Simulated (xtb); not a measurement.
xtb input (GFN1-xTB):

```bash
xtb mol.xyz --gfn 1 --sp --chrg 1 --uhf 0
```
mol.xyz:
```
10

O      0.44187469     1.33485861     0.12974526
C     -0.05433681     0.28429606     0.03240259
N      1.01706973    -0.94595571    -0.13354246
C     -1.45221658    -0.19963021     0.02418072
H      0.82672373    -1.72574334     0.50046318
H     -2.11892134     0.65910120     0.05169695
H     -1.64770358    -0.79921607    -0.86796571
H     -1.63131075    -0.83031322     0.89974415
H      1.94584384    -0.56465997     0.06579244
H      1.01020268    -1.30434259    -1.09239559
```

End of the output:

```
         :::::::::::::::::::::::::::::::::::::::::::::::::::::
         ::                     SUMMARY                     ::
         :::::::::::::::::::::::::::::::::::::::::::::::::::::
         :: total energy             -14.896345866018 Eh    ::
         :: gradient norm              0.019822804574 Eh/a0 ::
         :: HOMO-LUMO gap              5.391747538065 eV    ::
         ::.................................................::
         :: SCC energy               -15.067654354212 Eh    ::
         :: -> electrostatic           0.167794258271 Eh    ::
         :: repulsion energy           0.173823096145 Eh    ::
         :: dispersion energy         -0.002514607951 Eh    ::
         :: halogen bond corr.         0.000000000000 Eh    ::
         :: add. restraining           0.000000000000 Eh    ::
         :: total charge               1.000000000000 e     ::
         :::::::::::::::::::::::::::::::::::::::::::::::::::::

           -------------------------------------------------
          |                Property Printout                |
           -------------------------------------------------

    * Orbital Energies and Occupations

         #    Occupation            Energy/Eh            Energy/eV
      -------------------------------------------------------------
         1        2.0000           -1.0739737             -29.2243
         2        2.0000           -1.0478176             -28.5126
         3        2.0000           -0.9126045             -24.8332
         4        2.0000           -0.8810051             -23.9734
         5        2.0000           -0.8656155             -23.5546
         6        2.0000           -0.8472133             -23.0538
         7        2.0000           -0.8389724             -22.8296
         8        2.0000           -0.8290091             -22.5585
         9        2.0000           -0.7888058             -21.4645
        10        2.0000           -0.7466452             -20.3173
        11        2.0000           -0.7381844             -20.0870
        12        2.0000           -0.7154107             -19.4673 (HOMO)
        13                         -0.5172677             -14.0756 (LUMO)
        14                         -0.4085402             -11.1169
        15                         -0.3719125             -10.1203
Note: The following floating-point exceptions are signalling: IEEE_DENORMAL
normal termination of xtb
        16                         -0.3423438              -9.3156
        17                         -0.3341707              -9.0932
        18                         -0.3174982              -8.6396
        19                         -0.2770984              -7.5402
        20                         -0.2646016              -7.2002
        21                         -0.0848038              -2.3076
        22                         -0.0472581              -1.2860
        23                         -0.0387336              -1.0540
       ...                                ...                  ...
        28                          0.6218429              16.9212
      -------------------------------------------------------------
                  HL-Gap            0.1981431 Eh            5.3917 eV
             Fermi-level           -0.6163392 Eh          -16.7714 eV

  Mulliken/CM5 charges         n(s)   n(p)   n(d)
     1O    -0.33571 -0.38601   1.705  4.630  0.000
     2C     0.51373  0.56977   1.076  2.410  0.000
     3N    -0.30800 -0.88733   1.476  3.832  0.000
     4C    -0.11800 -0.25708   1.029  3.089  0.000
     5H     0.29075  0.47285   0.709  0.000  0.000
     6H     0.13451  0.18945   0.865  0.000  0.000
     7H     0.10582  0.16009   0.894  0.000  0.000
     8H     0.11296  0.16686   0.887  0.000  0.000
     9H     0.30839  0.49378   0.692  0.000  0.000
    10H     0.29554  0.47762   0.704  0.000  0.000

Wiberg/Mayer (AO) data.
largest (>0.10) Wiberg bond orders for each atom

 ---------------------------------------------------------------------------
     #   Z sym  total        # sym  WBO       # sym  WBO       # sym  WBO
 ---------------------------------------------------------------------------
     1   8 O    2.218 --     2 C    1.996
     2   6 C    3.796 --     1 O    1.996     4 C    1.042     3 N    0.704
     3   7 N    3.527 --     5 H    0.901    10 H    0.897     9 H    0.890
                             2 C    0.704
     4   6 C    3.969 --     2 C    1.042     6 H    0.955     7 H    0.948
                             8 H    0.938
     5   1 H    0.916 --     3 N    0.901
     6   1 H    0.981 --     4 C    0.955
     7   1 H    0.988 --     4 C    0.948
     8   1 H    0.986 --     4 C    0.938
     9   1 H    0.910 --     3 N    0.890
    10   1 H    0.914 --     3 N    0.897
 ---------------------------------------------------------------------------

Topologies differ in total number of bonds
Writing topology from bond orders to xtbtopo.mol

 dipole moment from electron density (au)
     X       Y       Z
   0.5415  -2.5404  -0.2933  total (Debye):    6.644

           -------------------------------------------------
          | TOTAL ENERGY              -14.896345866018 Eh   |
          | GRADIENT NORM               0.019822804574 Eh/α |
          | HOMO-LUMO GAP               5.391747538065 eV   |
           -------------------------------------------------

------------------------------------------------------------------------
------------------------------------------------------------------------
 total:
 SCF:
```
